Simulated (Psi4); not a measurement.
# CH4OSi (SMILES CO[SiH]): HF/aug-cc-pVDZ

What is the vertical electron affinity of CH4OSi at HF/aug-cc-pVDZ? 

The results are computed with Psi4 1.11.

1 further run of the same task is left out (set aside as unsound or not needed). Runs told in other sessions of the task aren't counted.

## Step 1: The structure to begin with

The species is CH4OSi (7 atoms), meant as a singlet with charge 0. SMILES: `CO[SiH]`. Geometry: relaxed at PBE0-D4/def2-TZVP. This is one conformer, not always the lowest.

Bond lengths: C1–O2 1.410 Å, O2–Si3 1.639 Å, C1–H4 1.092 Å, C1–H5 1.095 Å, C1–H6 1.092 Å, Si3–H7 1.552 Å. Angles: C1–O2–Si3 130.6°, O2–C1–H4 109.2°, O2–C1–H5 110.9°, O2–C1–H6 109.2°, O2–Si3–H7 97.1°, H4–C1–H5 109.5°, H4–C1–H6 108.5°, H5–C1–H6 109.5°.

## Step 2: A single-point energy at HF/aug-cc-pVDZ

Contents of calc.dat:

```
memory 2.2 GB

molecule {
  0 1
  C     -0.512400     0.485500    -0.338500
  O     -0.443200    -0.446500     0.717600
  Si     0.796900    -1.387300     1.229900
  H     -1.296400     0.180800    -1.035500
  H      0.443800     0.547500    -0.868700
  H     -0.769300     1.467500     0.065400
  H      1.841700    -0.915600     0.184100
  symmetry c1
}

set {
  basis aug-cc-pVDZ
  reference rhf
  puream true
  e_convergence 1e-09
  d_convergence 1e-08
  scf_type pk
}

energy("scf")
```

Started as:

```bash
$ psi4 calc.dat calc.out -n 1
```

calc.out:

```text
[...]
  Running in c1 symmetry.
[...]
  Nuclear repulsion =  101.069904478392957
[...]
  Multiplicity = 1
[...]
  Nalpha       = 16
  Nbeta        = 16
[...]
    Number of basis functions: 109
[...]
   @RHF iter   1:  -403.88573310318679   -7.59803e-01   3.81976e-03 ADIIS/DIIS
[...]
   @RHF iter  10:  -403.97842955265349   -4.08704e-11   9.85213e-09 DIIS
[...]
    Orbital Energies [Eh]
    ---------------------
    Doubly Occupied:
       1A    -68.817235     2A    -20.578059     3A    -11.291499
       4A     -6.157557     5A     -4.260558     6A     -4.260457
       7A     -4.257852     8A     -1.369016     9A     -0.943325
      10A     -0.717008    11A     -0.636798    12A     -0.634956
      13A     -0.553235    14A     -0.476401    15A     -0.471364
      16A     -0.330998
[...]
  @RHF Final Energy:  -403.97842955265349
   => Energetics <=
    Nuclear Repulsion Energy =            101.0699044783929565
    One-Electron Energy =                -758.5840304654453803
    Two-Electron Energy =                 253.5356964343989716
    Total Energy =                       -403.9784295526534947
[...]
 Multipole Moments:
 ------------------------------------------------------------------------------------
     Multipole            Electronic (a.u.)      Nuclear  (a.u.)        Total (a.u.)
 ------------------------------------------------------------------------------------
 L = 1.  Multiply by 2.5417464519 to convert [e a0] to [Debye]
 Dipole X            :          0.4145228           -0.3626770            0.0518458
 Dipole Y            :         -3.1768076            3.6121422            0.4353345
 Dipole Z            :          3.5152365           -4.0483827           -0.5331463
 Magnitude           :                                                    0.6902529
[...]
```

It took 4.5 s on 1 thread of Intel Xeon 6975P-C (Granite Rapids), shared host; peak memory 0.54 GiB.

## Step 3: The doublet anion: energy and forces at UHF/aug-cc-pVDZ

Contents of ch4osi.py:

```python
import psi4

psi4.set_memory(2200000000)
psi4.set_num_threads(1)
psi4.set_output_file('psi4.out', False)

geom = psi4.geometry("""
-1 2
C
O 1 1.410234
Si 2 1.63872 1 130.592
H 1 1.092386 2 109.1901 3 120.92578
H 1 1.095114 4 109.48344 2 121.61844
H 1 1.092454 4 108.53334 5 119.44861
H 3 1.551711 2 97.14136 1 -0.00713
symmetry c1
no_reorient
no_com
""")

options = {'reference': 'uhf', 'puream': True, 'e_convergence': 1e-09, 'd_convergence': 1e-08, 'scf_type': 'pk', 'maxiter': 100}
psi4.set_options(options)

energy_value, wavefunction = psi4.gradient("scf/aug-cc-pVDZ", return_wfn=True)
psi4.oeprop(wavefunction, "MAYER_INDICES", "MULLIKEN_CHARGES", "QUADRUPOLE")
print('gradient / Eh bohr^-1')
print(energy_value.np.round(6))
print(f'energy = {wavefunction.energy():.10f} Eh')
```

Started as:

```bash
$ python ch4osi.py
```

psi4.out (excerpt; [...] marks lines left out):

```text
[...]
  Running in c1 symmetry.
[...]
  Nuclear repulsion =  101.069910450782501
[...]
  Multiplicity = 2
[...]
  Nalpha       = 17
  Nbeta        = 16
[...]
    Number of basis functions: 109
[...]
   @UHF iter   1:  -403.82716332596021   -7.01233e-01   4.40672e-03 DIIS/ADIIS
[...]
   @UHF iter  17:  -403.96935490055216   -2.38742e-11   7.24162e-09 DIIS
[...]
   @S^2 Observed:                7.736261454E-01
[...]
  @UHF Final Energy:  -403.96935490055216
   => Energetics <=
    Nuclear Repulsion Energy =            101.0699104507825012
    One-Electron Energy =                -765.0614471823741951
    Two-Electron Energy =                 260.0221818310395747
    Total Energy =                       -403.9693549005521618
  UHF NO Occupations:
  HONO-2 :   15  A 1.9995899
  HONO-1 :   16  A 1.9888166
  HONO-0 :   17  A 1.0000000
  LUNO+0 :   18  A 0.0111834
  LUNO+1 :   19  A 0.0004101
[...]
  -Total Gradient:
     Atom            X                  Y                   Z
    ------   -----------------  -----------------  -----------------
       1       -0.000043794889     0.003049090344    -0.025017113911
       2        0.000023422188    -0.049588029133     0.057447872273
       3       -0.000008539274     0.043814183676    -0.038586639143
       4        0.001126789899    -0.000002804616     0.002235667692
       5       -0.000005809985    -0.002459304506     0.000420956950
       6       -0.001095531101     0.000024314153     0.002237653106
       7        0.000003463161     0.005162550086     0.001261603031
[...]
 Multipole Moments:
 ------------------------------------------------------------------------------------
     Multipole            Electronic (a.u.)      Nuclear  (a.u.)        Total (a.u.)
 ------------------------------------------------------------------------------------
[...]
  Mulliken Charges: (a.u.)
   Center  Symbol    Alpha    Beta     Spin     Total
       1     C     2.53262  2.56584 -0.03322  0.90154
       2     O     4.44399  4.55841 -0.11442 -1.00240
       3    SI     7.70874  6.49510  1.21363 -0.20384
       4     H     0.59852  0.58511  0.01340 -0.18363
       5     H     0.58247  0.59675 -0.01428 -0.17922
       6     H     0.59837  0.58484  0.01353 -0.18321
       7     H     0.53529  0.61394 -0.07866 -0.14923
   Total alpha = 17.00000, Total beta = 16.00000, Total charge = -1.00000
  Mayer Bond Indices:
[...]
```

The script printed:

```text
gradient / Eh bohr^-1
[[-4.4000e-05  3.0490e-03 -2.5017e-02]
 [ 2.3000e-05 -4.9588e-02  5.7448e-02]
 [-9.0000e-06  4.3814e-02 -3.8587e-02]
 [ 1.1270e-03 -3.0000e-06  2.2360e-03]
 [-6.0000e-06 -2.4590e-03  4.2100e-04]
 [-1.0960e-03  2.4000e-05  2.2380e-03]
 [ 3.0000e-06  5.1630e-03  1.2620e-03]]
energy = -403.9693549006 Eh
```

Wall time 13 s (1 thread of Intel Xeon 6975P-C (Granite Rapids), shared host); peak memory 0.54 GiB.

## Step 4: Results

Level: HF/aug-cc-pVDZ.

| quantity | value |
| --- | --- |
| singlet CH4OSi: total energy | -403.97843 Eh |
| singlet CH4OSi: dipole moment | 1.75 D |
| singlet CH4OSi: HOMO energy | -9.01 eV |
| singlet CH4OSi: LUMO energy | 0.65 eV |
| singlet CH4OSi: HOMO–LUMO gap | 9.66 eV |
| doublet anion: total energy | -403.96935 Eh |
| doublet anion: HOMO energy (highest over α and β) | -0.36 eV |
| doublet anion: LUMO energy (lowest over α and β) | 3.60 eV |
| doublet anion: ⟨S²⟩ | 0.774 |
| doublet anion: largest force on an atom | 3.902 eV/Å |
| vertical electron affinity (to the doublet anion) | -0.247 eV |

In words: The anion lies 0.25 eV (23.8 kJ/mol) above the neutral: the electron isn't bound at this level, and such a value depends on the basis. Hartree–Fock misses the correlation that binds many anions. Mulliken charges (doublet anion) run from -1.00 on O2 to +0.90 on C1; in a basis this large or diffuse they mean little.
